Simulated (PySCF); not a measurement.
Identify the unknown among the candidates.

All candidates are C5H6.

| technique | computed result |
| --- | --- |
| 1H NMR | chemical shifts (computed TMS as zero) by class: 7.64 (1 H), 3.79 (1 H), 3.76 (1 H), 2.26 (3 H) ppm [GIAO PBE0/pcSseg-1] |
| 13C NMR | chemical shifts (computed TMS as zero) by class: 149.7 (1 C), 132.5 (1 C), 127.9 (1 C), 62.0 (1 C), 12.8 (1 C) ppm [GIAO PBE0/pcSseg-1] |
| Dipole | 2.59 D [PBE0/def2-SVPD] |
| Valence photoelectron | vertical ionisation energy: 7.82 eV [ΔSCF PBE0/def2-SVPD] |
| Polarisability | 60.6 au [PBE0/def2-SVPD] |
| UV, strongest line | among the 10 lowest singlet transitions: S6 at 6.94 eV (179 nm, f = 0.507) [TDDFT PBE0/def2-SVPD] |
| UV, first state | lowest singlet excitation: 4.43 eV (280 nm, f = 0.025) [TDDFT PBE0/def2-SVPD] |
| Couplings | largest of the computed one-bond spin–spin couplings (means over like bonds): 13C–1H +232.7, 13C–1H +175.2, 13C–1H +174.2, 13C–1H +137.0 (×3), 13C–13C +108.7, 13C–13C +57.3, 13C–13C +43.9, 13C–13C +25.8 Hz [B3LYP/pcJ-1, spin–dipole term left out] |
| Triplet | lowest triplet excitation (Tamm–Dancoff): 3.38 eV [TDA PBE0/def2-SVPD] |
| Rotational structure | rotational constants A, B, C: 12.050, 3.841, 2.966 GHz [PBE0-D3(BJ)/def2-SVP] |

The electronic properties come from PySCF, for the isolated species, density fitting. Levels stand in brackets. Isolated species at its PBE0-D3(BJ)/def2-SVP geometry, gas phase. NMR values are class means; diastereotopic atoms form classes of their own.

Task: Which candidate is it?
A. `C=CC1C=C1`
B. `C=C1C=C1C`
C. `C#C/C=C/C`

Result: B. It is `C=C1C=C1C`. Numbering: `[CH2:1]=[C:2]1[CH:3]=[C:4]1[CH3:5]`. Its formula, C5H6, gives 3 degrees of unsaturation: 1 ring and 2 π bonds in the structure found. 5 carbons fall into 5 classes; from least to most shielded: fully substituted alkene carbon [C4] (149.7 ppm), alkene CH carbon [C3] (132.5 ppm), fully substituted alkene carbon [C2] (127.9 ppm), terminal =CH2 carbon [C1] (62.0 ppm), allylic carbon [C5] (12.8 ppm). Hydrogen classes from least to most shielded: 1 H on an alkene CH carbon, C3 (7.64 ppm), 1 H on a terminal =CH2 carbon, C1 (3.79 ppm), 1 H on a terminal =CH2 carbon, C1 (3.76 ppm), 3 H on an allylic carbon, C5 (2.26 ppm). The couplings run between: +232.7 Hz, alkene CH carbon [C3] and its hydrogen; +175.2 Hz, terminal =CH2 carbon [C1] and its hydrogen; +174.2 Hz, terminal =CH2 carbon [C1] and its hydrogen; +137.0 Hz, allylic carbon [C5] and its hydrogen (with 2 like pairs); +108.7 Hz, terminal =CH2 carbon [C1] and fully substituted alkene carbon [C2]; +57.3 Hz, fully substituted alkene carbon [C4] and allylic carbon [C5]; +43.9 Hz, alkene CH carbon [C3] and fully substituted alkene carbon [C4]; +25.8 Hz, fully substituted alkene carbon [C2] and alkene CH carbon [C3]. The first electron is taken from the HOMO, whose largest Löwdin shares are 0.40 on the terminal =CH2 carbon, 0.25 on a fully substituted alkene carbon, 0.12 on the alkene CH carbon and 0.10 on a fully substituted alkene carbon. The optimised geometry has point group Cs and is an asymmetric top.

The others, at the same levels:
- `C#C/C=C/C` fails: its computed 13C shifts are 152.7 (1 C), 117.7 (1 C), 85.9 (1 C), 84.9 (1 C), 22.0 (1 C) ppm, 1H shifts are 6.42 (1 H), 5.58 (1 H), 2.93 (1 H), 1.89 (3 H) ppm and rotational constant A is 38.333 GHz (against 12.050 GHz).
- `C=CC1C=C1` fails: it has 4 carbon classes against 5; its computed 13C shifts are 156.6 (1 C), 123.5 (2 C), 119.1 (1 C), 25.1 (1 C) ppm, 1H shifts are 7.44 (2 H), 5.55 (1 H), 5.27 (1 H), 5.23 (1 H), 2.14 (1 H) ppm and lowest singlet excitation is 5.32 eV (233 nm, f = 0.047) (against 4.43 eV).

Each candidate is one conformer, not necessarily the lowest. The conformers computed, where there is a choice (atom-mapped SMILES and torsion angles):
- `[CH2:1]=[CH:2][CH:3]1[CH:4]=[CH:5]1`: C1–C2–C3–C4 -150°

Wall time of the runs with 11 atoms in the input: PBE0/pcSseg-1 NMR shielding (3 runs), 5.5 to 8.1 s each; B3LYP/pcJ-1 indirect spin-spin coupling, 12 s; PBE0-D3(BJ)/def2-SVP geometry optimisation (2 runs), 7.1 to 18 s each; TDDFT PBE0/def2-SVPD (2 runs), 16 to 33 s each. They ran on one thread of Arm Neoverse V1 (where recorded). This isn't a like-for-like benchmark. Some hosts were shared, so the times are rough.
